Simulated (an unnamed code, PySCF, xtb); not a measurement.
Pulling on the C1–H3 bond in CH2O (SMILES C=O) (multiplicity 1 held, fragments rigid). Energies count from the point at 1.108 Å.
Geometry at that point (charge 0, multiplicity 1):
```
atom    x (Å)    y (Å)    z (Å)
----  -------  -------  -------
C     -0.5167   0.0983   0.0005
O      0.6610  -0.1258  -0.0006
H     -1.2695  -0.7141   0.0007
H     -0.9186   1.1303   0.0013
```

Restricted levels (R-, RO-) in cc, def2 and unpolarised 6-31G sets keep to the state of the molecule at rest. Unrestricted levels (U-) break spin symmetry where that is lower. Curves can end on different states.

Rows in 3-21G carry no dispersion term and start afresh at each structure.

Run with the unnamed code (Gaussian basis) for Hartree–Fock, density functionals and correlated methods; PySCF for 3-21G rows; xtb for the GFN methods. Each number belongs to the level named beside it. The GFN methods have no spin term and hold the electronic entropy of 300 K.

Question: One of these levels gives 188.60 kcal/mol for the energy at R = 3.544 Å. Name it.
(A) R-B3LYP/cc-pVTZ
(B) U-PBE/cc-pVTZ
(C) GFN2-xTB
(D) R-HF/3-21G

Answer: D, R-HF/3-21G. The others give 113.60 (GFN2-xTB), 90.60 (U-PBE/cc-pVTZ), 125.94 (R-B3LYP/cc-pVTZ)

Doubts at one or more of the structures used: a restricted determinant that unrestricted orbitals would lower (R-HF/3-21G, R-B3LYP/cc-pVTZ); a spin-contaminated determinant (U-PBE/cc-pVTZ).

The unnamed code is a program for electronic structure.
